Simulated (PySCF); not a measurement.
Several molecules and their computed UV-vis stick spectra, shuffled. Computed with TDDFT PBE0/def2-SVPD, vertical, gas phase, core orbitals frozen in the response (PySCF 2.14.0, density-fitted response routines). Geometries: PBE0-D3(BJ)/def2-SVP; one conformer of each isolated species. Triplets are in the Tamm–Dancoff approximation.

A. `C#CC#CC#C` (C6H2)
B. `[SiH3][Si]([SiH3])([SiH3])C1CCC1` (C4H16Si4)
C. `N#CCC1C[SiH2]C1` (C5H9NSi)
D. `ON` (H3NO)
E. `c1cc(C(C)C)ncc1` (C8H11N)

Lowest singlet levels (six at most, fewer where fewer were computed) with oscillator strengths:

1. 199 nm (f 0.014); 198 nm (f 0.019); 195 nm (f 0.002); 194 nm (f 0.005); 187 nm (f 0.073); 186 nm (f 0.036); T1 5.55 eV
2. 258 nm (f 0.004); 238 nm (f 0.000); 227 nm (f 0.059); 197 nm (f 0.075); 177 nm (f 0.000); 176 nm (f 0.002); T1 4.15 eV
3. 183 nm (f 0.007); 171 nm (f 0.029); 162 nm (f 0.010); 150 nm (f 0.019); 146 nm (f 0.002); 140 nm (f 0.052); T1 6.39 eV
4. 173 nm (f 0.012); 167 nm (f 0.013); 163 nm (f 0.010); 161 nm (f 0.076); 161 nm (f 0.034); 158 nm (f 0.010); T1 6.22 eV
5. 333 nm (f 0.000); 318 nm (f 0.000 summed over 2 states); 215 nm (f 0.000); 206 nm (f 0.000 summed over 2 states); 186 nm (f 2.964); 175 nm (f 0.013 summed over 2 states) [of 10 roots; the last level is left out, as the window may have cut its degenerate partner]; T1 2.92 eV

Problem. Which spectrum belongs to which structure?

Solution. 1 = B, 2 = E, 3 = D, 4 = C, 5 = A.
- A: S1 at 3.72 eV, HOMO-1/HOMO→LUMO/LUMO+1 (≥94%); Löwdin shares by element: HOMO (one of a set within 0.03 eV) carbon 71% or more (atoms not listed hold the other 29%); LUMO (one of a set within 0.03 eV) carbon 68% or more (atoms not listed hold the other 32%); HOMO -7.29 and LUMO -1.83 eV; point group D∞h, 6 of its 9 listed states under f = 0.0005.
- B: S1 at 6.23 eV, HOMO→LUMO (91%); Löwdin shares by element: HOMO (one of a set within 0.03 eV) silicon 64% or more, carbon 5% or more (atoms not listed hold the other 30%); LUMO silicon 61% (atoms not listed hold the other 39%); HOMO -7.68 and LUMO -0.26 eV; point group Cs.
- C: S1 at 7.17 eV, HOMO→LUMO (96%); Löwdin shares by element: HOMO carbon 44% or more, silicon 18% (atoms not listed hold the other 38%); LUMO silicon 36%, hydrogen 24% or more, carbon 10% or more (atoms not listed hold the other 30%); HOMO -8.38 and LUMO 0.11 eV.
- D: S1 at 6.79 eV, HOMO→LUMO (98%); Löwdin shares by element: HOMO nitrogen 61%, oxygen 24%, hydrogen 11% or more; LUMO oxygen 45%, hydrogen 30% or more, nitrogen 18%; HOMO -7.55 and LUMO 0.85 eV; point group Cs.
- E: S1 at 4.81 eV, HOMO→LUMO (99%); Löwdin shares by element: HOMO nitrogen 56%, carbon 25% or more (atoms not listed hold the other 20%); LUMO carbon 49% or more, nitrogen 22% (atoms not listed hold the other 30%); HOMO -7.29 and LUMO -0.80 eV; point group Cs, 2 of its 6 listed states under f = 0.0005.

A slash joins orbitals within 0.01 eV of each other, whose weights are summed (≥ marks a lower bound).

Cost: 5 timed runs behind this (TDDFT PBE0/def2-SVPD; inputs of 5 to 24 atoms) took 4.9 s to 9.4 min of wall time each (median 5 min), on one thread of Arm Neoverse V2 or Intel Xeon Platinum 8259CL (where recorded). Some hosts were shared, so the times are rough.
